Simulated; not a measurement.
2H WS2: cohesive energy by level of theory

No measured value is used here.

```csv
level (code),value (eV/atom),cell (Å³/atom)
LDA,6.92,17.16
PBE,5.67,21.84
PBEsol,(withheld),18.13
r²SCAN,5.53,19.10
HSE06,5.37,20.53
```

Problem. Fill in the missing entries.

Solution. 
- PBEsol, value (eV/atom): 6.22

Density-functional levels without +SOC have no spin–orbit coupling, which shifts binding energies of heavy elements. LDA, PBE, PBEsol, r²SCAN, HSE06: the cell comes from a level without a dispersion term, which matters for the spacing of layers, chains or molecules. HSE06: the free atom's electronic state is in doubt. Each level is taken at its own relaxed cell. Cutoffs and k meshes differ between the levels. The program's density-functional and Hartree–Fock values are scalar-relativistic unless marked +SOC, with PAW data made under PBE.
